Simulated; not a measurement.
C3H9NO can be A, `CN(C)CO`, or B, `CC(N)CO`.

Isolated molecules relaxed with PBE0-D4/def2-TZVP; ΔE leaves out vibrations. CCSD(T)/CBS is the MP2 limit (def2-TZVPP, def2-QZVPP) plus CCSD(T) − MP2 in def2-TZVPP, frozen cores. Functionals use def2-TZVPP. B3LYP here is the variant with VWN-RPA as its local correlation; programs differ in this. One conformer a species, not always the lowest.

Problem. Which is lower in electronic energy at CCSD(T)/CBS, and by how much? (An estimate is asked.)

Solution. The calculation gave: B, by 49.9 kJ/mol.

Problem. Give E(B) − E(A) in kJ/mol with B3LYP-D4, CCSD/def2-TZVPP, PBE0-D4, B2PLYP, B3LYP, MP2/def2-TZVPP, ωB97M-V. (Estimate.)

Solution. The program gave: B3LYP-D4 -42.6, CCSD/def2-TZVPP -47.6, PBE0-D4 -46.8, B2PLYP -44.4, B3LYP -41.7, MP2/def2-TZVPP -49.4, ωB97M-V -48.6. None reverses the order clearly.

Problem. Does the order hold for the free energy at 298.15 K (harmonic terms from PBE0-D4)? (Best estimate.)

Solution. The calculation gave: Yes: G(B) − G(A) = -46.5 kJ/mol, for one conformer each.

Largest T1 diagnostic: 0.010.

In def2-TZVPP, CCSD(T) changes the Hartree–Fock value by −7.1 kJ/mol (the triples alone add −0.1 kJ/mol) and MP2 changes it by −8.8 kJ/mol. From BLYP to BHLYP (50 % exact exchange), in def2-TZVPP and without D4, E(B) − E(A) moves by −4.3 kJ/mol.

Wall-clock times of runs on species here (14 atoms): PBE0-D4/def2-TZVPP single point (2 runs), 3.4 to 4.7 s each; B97M-V/def2-TZVPP single point (2 runs), 9 to 12 s each; MP2/def2-QZVPP single point (2 runs), 35 to 38 s each; CCSD(T)/def2-TZVPP single point (2 runs), 2.9 to 5.1 min each. They ran on 4 threads of Arm Neoverse V2 or Intel Xeon Platinum 8259CL. The hosts were shared, so the times are rough. The program was a development build.
